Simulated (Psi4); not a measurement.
# MgF2 (SMILES [F][Mg][F]): M06-2X/cc-pVTZ

What is the energy change on altering one bond length of MgF2 at M06-2X/cc-pVTZ? 

The results are computed with Psi4 1.11.

6 further runs of the same task are left out: 6 that didn't finish.

**1. The structure to begin with**

The species is MgF2 (3 atoms), meant as a singlet with charge 0. SMILES: `[F][Mg][F]`. Geometry: relaxed at PBE0-D4/def2-TZVP.

Bond lengths: F1–Mg2 1.746 Å, Mg2–F3 1.746 Å. Angles: F1–Mg2–F3 180.0°.

**2. A single-point energy at M06-2X/cc-pVTZ**

f2mg.dat reads:

```
memory 1600 mb

molecule geom {
  0 1
  F     -2.67358452     1.38857076    -1.32432007
  Mg    -0.00680301    -0.04081808    -0.00831479
  F      2.65978952    -1.47020692     1.30750151
  units bohr
  symmetry c1
  no_reorient
  no_com
}

set basis cc-pVTZ
set puream true
set e_convergence 1e-09
set d_convergence 1e-08
set scf_type pk
set dft_radial_points 99
set dft_spherical_points 590

energy_value, wavefunction = energy("m06-2x", return_wfn=True)
print_variables()
```

Run with:

```bash
$ psi4 f2mg.dat f2mg.out -n 1
```

f2mg.out:

```text
[...]
  Running in c1 symmetry.
[...]
  Nuclear repulsion =   77.741575537541536
[...]
  Multiplicity = 1
[...]
  Nalpha       = 15
  Nbeta        = 15
[...]
    Number of basis functions: 94
[...]
   @RKS iter   1:  -399.71478286099159   -8.73206e-01   7.90510e-03 ADIIS/DIIS
[...]
   @RKS iter  10:  -399.89780198532424   -9.09495e-13   1.13321e-09 DIIS
[...]
    Orbital Energies [Eh]
    ---------------------
    Doubly Occupied:
       1A    -47.604824     2A    -25.150109     3A    -25.150096
       4A     -3.359896     5A     -2.054587     6A     -2.054587
       7A     -2.048993     8A     -1.226223     9A     -1.220546
      10A     -0.483408    11A     -0.463459    12A     -0.450374
      13A     -0.450374    14A     -0.447880    15A     -0.447880
[...]
  @RKS Final Energy:  -399.89780198532424
   => Energetics <=
    Nuclear Repulsion Energy =             77.7415755375415358
    One-Electron Energy =                -715.2944440646908788
    Two-Electron Energy =                 255.5683377529424831
    DFT Exchange-Correlation Energy =     -17.9132712111173760
    Empirical Dispersion Energy =           0.0000000000000000
    VV10 Nonlocal Energy =                  0.0000000000000000
    Total Energy =                       -399.8978019853242358
[...]
 Multipole Moments:
 ------------------------------------------------------------------------------------
     Multipole            Electronic (a.u.)      Nuclear  (a.u.)        Total (a.u.)
 ------------------------------------------------------------------------------------
 L = 1.  Multiply by 2.5417464519 to convert [e a0] to [Debye]
 Dipole X            :          0.2059360           -0.2057911            0.0001449
 Dipole Y            :          1.2245381           -1.2245424           -0.0000043
 Dipole Z            :          0.2512853           -0.2511445            0.0001408
 Magnitude           :                                                    0.0002020
[...]
```

It took 13 s on 1 thread of Intel Xeon 6975P-C (Granite Rapids), shared host; peak memory 1.2 GiB.

**3. The distorted shape: energy and gradient at M06-2X/cc-pVTZ**

calc.py reads:

```python
import psi4

psi4.set_memory('1600 MB')
psi4.set_num_threads(1)
psi4.core.set_output_file('psi4.out', False)

molecule = psi4.geometry("""
0 1
F     -2.543725     1.339901    -1.257903
Mg    -0.003600    -0.021600    -0.004400
F      1.407500    -0.778000     0.691900
symmetry c1
""")

options = {'basis': 'cc-pVTZ', 'puream': True, 'e_convergence': 1e-09, 'd_convergence': 1e-08, 'scf_type': 'pk', 'dft_radial_points': 99, 'dft_spherical_points': 590}
psi4.set_options(options)

e, wfn = psi4.gradient("M06-2X", return_wfn=True)
print('gradient / Eh bohr^-1')
print(e.np.round(6))
print(f'energy = {wfn.energy():.10f} Eh')
```

Run with:

```bash
$ python calc.py
```

psi4.out:

```text
[...]
  Running in c1 symmetry.
[...]
  Nuclear repulsion =   59.687050168107199
[...]
  Multiplicity = 1
[...]
  Nalpha       = 15
  Nbeta        = 15
[...]
    Number of basis functions: 94
[...]
   @RKS iter   1:  -399.50464920859440   -8.08775e-01   8.34186e-03 ADIIS/DIIS
[...]
   @RKS iter  12:  -399.73545663813798   -1.05160e-11   3.30641e-09 DIIS
[...]
    Orbital Energies [Eh]
    ---------------------
    Doubly Occupied:
       1A    -47.735752     2A    -25.197810     3A    -25.043501
       4A     -3.478863     5A     -2.172623     6A     -2.172623
       7A     -2.166922     8A     -1.269007     9A     -1.086789
      10A     -0.519276    11A     -0.493364    12A     -0.493364
      13A     -0.322311    14A     -0.322311    15A     -0.312994
[...]
  @RKS Final Energy:  -399.73545663813798
   => Energetics <=
    Nuclear Repulsion Energy =             59.6870501681071985
    One-Electron Energy =                -678.5629005631490145
    Two-Electron Energy =                 236.9950775156028726
    DFT Exchange-Correlation Energy =     -17.8546837586990961
    Empirical Dispersion Energy =           0.0000000000000000
    VV10 Nonlocal Energy =                  0.0000000000000000
    Total Energy =                       -399.7354566381379755
[...]
 Multipole Moments:
 ------------------------------------------------------------------------------------
     Multipole            Electronic (a.u.)      Nuclear  (a.u.)        Total (a.u.)
 ------------------------------------------------------------------------------------
 L = 1.  Multiply by 2.5417464519 to convert [e a0] to [Debye]
 Dipole X            :          0.0000439            0.0000175            0.0000614
 Dipole Y            :          0.0000525            0.0000209            0.0000735
 Dipole Z            :          1.6162787            0.5159868            2.1322655
 Magnitude           :                                                    2.1322655
[...]
  -Total Gradient:
     Atom            X                  Y                   Z
    ------   -----------------  -----------------  -----------------
       1       -0.000000128575    -0.000000153967    -0.049541604587
       2        0.000000637875     0.000000763844     0.038014163835
       3       -0.000000529588    -0.000000634172     0.011340144648
[...]
```

Standard output:

```text
gradient / Eh bohr^-1
[[-0.0000e+00 -0.0000e+00 -4.9542e-02]
 [ 1.0000e-06  1.0000e-06  3.8014e-02]
 [-1.0000e-06 -1.0000e-06  1.1340e-02]]
energy = -399.7354566381 Eh
```

Wall time 23 s (1 thread of Intel Xeon 6975P-C (Granite Rapids), shared host); peak memory 1.1 GiB.

**4. Summary of results**

Level: M06-2X/cc-pVTZ.

| quantity | value |
| --- | --- |
| first shape: total energy | -399.89780 Eh |
| first shape: dipole moment | 0.00 D |
| first shape: HOMO energy | -12.19 eV |
| first shape: LUMO energy | -1.13 eV |
| first shape: HOMO–LUMO gap | 11.06 eV |
| distorted shape: total energy | -399.73546 Eh |
| distorted shape: dipole moment | 5.42 D |
| distorted shape: HOMO energy | -8.52 eV |
| distorted shape: LUMO energy | -3.33 eV |
| distorted shape: HOMO–LUMO gap | 5.19 eV |
| distorted shape: largest force on an atom | 2.548 eV/Å |
| energy change with the F1–Mg2 bond stretched from 1.746 to 3.143 Å | 4.418 eV |

What this shows: With the F1–Mg2 bond stretched from 1.746 to 3.143 Å the energy rises by 4.42 eV (426 kJ/mol). The first shape isn't relaxed at this level, so the change isn't measured from a minimum.
